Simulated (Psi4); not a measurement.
# CH3NSi (Si(CN)H3): B3LYP/6-31G(d) (spherical functions)

Aim: the vertical ionisation energy of CH3NSi (Si(CN)H3) at B3LYP/6-31G* (spherical functions), from 2 runs. 

Program for the calculation: Psi4 1.11.

1 further run of the same task is left out (set aside as unsound or not needed).

## Step 1: The structure to begin with

CH3NSi has 6 atoms, charge 0, and is taken as a singlet. SMILES: `[H][Si]([H])([H])C#N`. Geometry: relaxed at GFN2-xTB.

Bond lengths: Si1–C2 1.866 Å, C2–N3 1.145 Å, Si1–H4 1.462 Å, Si1–H5 1.461 Å, Si1–H6 1.462 Å. Angles: Si1–C2–N3 179.6°, C2–Si1–H4 106.2°, C2–Si1–H5 106.3°, C2–Si1–H6 106.3°, H4–Si1–H5 112.5°, H4–Si1–H6 112.5°, H5–Si1–H6 112.4°.

## Step 2: A single-point energy at B3LYP/6-31G(d) (spherical functions)

File job.in:

```
memory 1600 MB

molecule {
  0 1
  Si    -0.005910     0.005310    -0.607820
  C      0.007280    -0.009780     1.257730
  N      0.023780    -0.021100     2.402800
  H      1.395010     0.016460    -1.024950
  H     -0.715770     1.218710    -1.003950
  H     -0.704390    -1.209600    -1.023800
  units angstrom
  symmetry c1
}

set {
  basis                6-31G*
  reference            rks
  puream               true
  e_convergence        1e-09
  d_convergence        1e-08
  scf_type             pk
  dft_radial_points    99
  dft_spherical_points 590
}

result, w = energy('b3lyp', return_wfn=True)
oeprop(w, 'MAYER_INDICES', 'WIBERG_LOWDIN_INDICES', 'DIPOLE', title='B3LYP')
```

The run is started by

```bash
$ psi4 -i job.in -o job.out -n 1
```

job.out:

```text
[...]
  Running in c1 symmetry.
[...]
  Nuclear repulsion =   82.887837989854177
[...]
  Multiplicity = 1
[...]
  Nalpha       = 15
  Nbeta        = 15
[...]
    Number of basis functions: 52
[...]
   @RKS iter   1:  -384.01028171069441   -5.37351e-01   8.93890e-03 ADIIS/DIIS
[...]
   @RKS iter  10:  -384.13082985156035   -1.08002e-12   2.30010e-09 DIIS
[...]
    Orbital Energies [Eh]
    ---------------------
    Doubly Occupied:
       1A    -66.156773     2A    -14.341835     3A    -10.207731
       4A     -5.320822     5A     -3.679796     6A     -3.677727
       7A     -3.677722     8A     -0.909173     9A     -0.613524
      10A     -0.459623    11A     -0.399119    12A     -0.399048
      13A     -0.358361    14A     -0.342509    15A     -0.342474
[...]
  @RKS Final Energy:  -384.13082985156035
   => Energetics <=
    Nuclear Repulsion Energy =             82.8878379898541766
    One-Electron Energy =                -692.4445989314179997
    Two-Electron Energy =                 253.1376735343771998
    DFT Exchange-Correlation Energy =     -27.7117424443736518
    Empirical Dispersion Energy =           0.0000000000000000
    VV10 Nonlocal Energy =                  0.0000000000000000
    Total Energy =                       -384.1308298515603497
[...]
 Multipole Moments:
 ------------------------------------------------------------------------------------
     Multipole            Electronic (a.u.)      Nuclear  (a.u.)        Total (a.u.)
 ------------------------------------------------------------------------------------
 L = 1.  Multiply by 2.5417464519 to convert [e a0] to [Debye]
 Dipole X            :          0.0205030           -0.0351824           -0.0146794
 Dipole Y            :         -0.0235110            0.0359941            0.0124831
 Dipole Z            :          2.9117682           -4.3054485           -1.3936803
 Magnitude           :                                                    1.3938135
[...]
```

Run time: 8.4 s. Hardware: 1 thread of Intel Xeon Platinum 8488C (Sapphire Rapids), shared host; peak memory 0.67 GiB.

## Step 3: The doublet cation: energy and gradient at UB3LYP/6-31G(d) (spherical functions)

File ch3nsi.json:

```json
{
 "schema_name": "qcschema_input",
 "schema_version": 1,
 "molecule": {
  "schema_name": "qcschema_molecule",
  "schema_version": 2,
  "symbols": ["Si", "C", "N", "H", "H", "H"],
  "geometry": [-0.01116828, 0.01003445, -1.14861333, 0.01375721, -0.01848152, 2.37676524, 0.04493769, -0.03987322, 4.54063393, 2.63618684, 0.03110489, -1.93687479, -1.35260927, 2.30302813, -1.89719054, -1.33110418, -2.28581272, -1.93470161],
  "molecular_charge": 1,
  "molecular_multiplicity": 2,
  "fix_symmetry": "c1"
 },
 "driver": "gradient",
 "model": {
  "method": "b3lyp",
  "basis": "6-31G*"
 },
 "keywords": {
  "reference": "uks",
  "puream": true,
  "e_convergence": 1e-09,
  "d_convergence": 1e-08,
  "scf_type": "pk",
  "dft_radial_points": 99,
  "dft_spherical_points": 590,
  "maxiter": 200
 }
}
```

The run is started by

```bash
$ psi4 --qcschema ch3nsi.json -n 1 --memory 1600MB
```

stdout:

```text
[...]
  Running in c1 symmetry.
[...]
  Nuclear repulsion =   82.887838079692969
[...]
  Multiplicity = 2
[...]
  Nalpha       = 15
  Nbeta        = 14
[...]
    Number of basis functions: 52
[...]
   @UKS iter   1:  -383.52491051367110   -5.19801e-02   9.00358e-03 ADIIS/DIIS
[...]
   @UKS iter  30:  -383.68571955556172   -2.48406e-11   7.94046e-09 DIIS
[...]
   @S^2 Observed:                7.580130385E-01
[...]
    Orbital Energies [Eh]
    ---------------------
    Alpha Occupied:
       1A    -66.404534     2A    -14.671644     3A    -10.529558
       4A     -5.569432     5A     -3.928594     6A     -3.927864
       7A     -3.924517     8A     -1.245928     9A     -0.874564
      10A     -0.726826    11A     -0.686609    12A     -0.659880
      13A     -0.648932    14A     -0.637260    15A     -0.610650
    Alpha Virtual:
      16A     -0.290886    17A     -0.271384    18A     -0.206497
      19A     -0.140321    20A     -0.129872    21A     -0.127434
      22A     -0.047051    23A     -0.003864    24A      0.004414
      25A      0.017449    26A      0.244997    27A      0.254573
[...]
  @UKS Final Energy:  -383.68571955556172
   => Energetics <=
    Nuclear Repulsion Energy =             82.8878380796929690
    One-Electron Energy =                -684.2369356346240465
    Two-Electron Energy =                 245.0939559892721036
    DFT Exchange-Correlation Energy =     -27.4305779899028295
    Empirical Dispersion Energy =           0.0000000000000000
    VV10 Nonlocal Energy =                  0.0000000000000000
    Total Energy =                       -383.6857195555617750
[...]
 Multipole Moments:
 ------------------------------------------------------------------------------------
     Multipole            Electronic (a.u.)      Nuclear  (a.u.)        Total (a.u.)
 ------------------------------------------------------------------------------------
 L = 1.  Multiply by 2.5417464519 to convert [e a0] to [Debye]
 Dipole X            :         -0.0510737           -0.0351824           -0.0862561
 Dipole Y            :         -0.1637063            0.0359941           -0.1277123
 Dipole Z            :          3.0556061           -4.3054485           -1.2498424
 Magnitude           :                                                    1.2593079
[...]
  -Total Gradient:
     Atom            X                  Y                   Z
    ------   -----------------  -----------------  -----------------
       1       -0.013176697975    -0.023980570947    -0.005564138928
       2        0.002154791150     0.000059248296     0.128956830253
       3       -0.001244162121     0.001933503288    -0.128522279408
       4       -0.010076966893     0.007451070557     0.000528855939
       5        0.011389526576    -0.005040818849     0.000334434150
       6        0.010953731243     0.019577670431     0.004266359752
[...]
```

The result, in JSON:

```text
{
 "driver": "gradient",
 "model": {
  "method": "b3lyp",
  "basis": "6-31G*"
 },
 "success": true,
 "return_result": [-0.013176697974683781, -0.023980570946801838, -0.005564138928319751, 0.0021547911503433633, 5.9248296150378986e-05, 0.12895683025325394, -0.0012441621208308506, 0.0019335032882772472, -0.12852227940839478, -0.010076966892631545, 0.007451070556903165, 0.0005288559392806133, 0.011389526575723181, -0.005040818849165088, 0.00033443414965073776, 0.01095373124318652, 0.01957767043071046, 0.0042663597517720725],
 "properties": {
  "calcinfo_nbasis": 52,
  "calcinfo_nmo": 52,
  "calcinfo_nalpha": 15,
  "calcinfo_nbeta": 14,
  "calcinfo_natom": 6,
  "nuclear_repulsion_energy": 82.88783807969297,
  "return_energy": -383.6857195555617,
  "return_gradient": [-0.013176697974683781, -0.023980570946801838, -0.005564138928319751, 0.0021547911503433633, 5.9248296150378986e-05, 0.12895683025325394, -0.0012441621208308506, 0.0019335032882772472, -0.12852227940839478, -0.010076966892631545, 0.007451070556903165, 0.0005288559392806133, 0.011389526575723181, -0.005040818849165088, 0.00033443414965073776, 0.01095373124318652, 0.01957767043071046, 0.0042663597517720725],
  "scf_one_electron_energy": -684.236935634624,
  "scf_two_electron_energy": 245.0939559892721,
  "scf_xc_energy": -27.43057798990283,
  "scf_dipole_moment": [-0.08625608069562757, -0.1277122661534308, -1.249842381028221],
  "scf_total_energy": -383.6857195555617,
  "scf_total_gradient": [-0.013176697974683781, -0.023980570946801838, -0.005564138928319751, 0.0021547911503433633, 5.9248296150378986e-05, 0.12895683025325394, -0.0012441621208308506, 0.0019335032882772472, -0.12852227940839478, -0.010076966892631545, 0.007451070556903165, 0.0005288559392806133, 0.011389526575723181, -0.005040818849165088, 0.00033443414965073776, 0.01095373124318652, 0.01957767043071046, 0.0042663597517720725],
  "scf_iterations": 30
 }
}
```

Run time: 29 s. Hardware: 1 thread of Intel Xeon Platinum 8488C (Sapphire Rapids), shared host; peak memory 0.67 GiB.

## Step 4: Summary of results

At B3LYP/6-31G* (spherical functions):

| quantity | value |
| --- | --- |
| singlet CH3NSi: total energy | -384.13083 Eh |
| singlet CH3NSi: dipole moment | 3.54 D |
| singlet CH3NSi: HOMO energy | -9.32 eV |
| singlet CH3NSi: LUMO energy | -0.20 eV |
| singlet CH3NSi: HOMO–LUMO gap | 9.12 eV |
| doublet cation: total energy | -383.68572 Eh |
| doublet cation: HOMO energy (highest over α and β) | -16.30 eV |
| doublet cation: LUMO energy (lowest over α and β) | -14.81 eV |
| doublet cation: ⟨S²⟩ | 0.758 |
| doublet cation: largest force on an atom | 6.632 eV/Å |
| vertical ionisation energy (to the doublet cation) | 12.112 eV |

**Reading.** Removing an electron at fixed nuclei costs 12.11 eV (1169 kJ/mol). −ε(HOMO) before ionisation, 9.32 eV, is 2.79 eV below this ionisation energy.
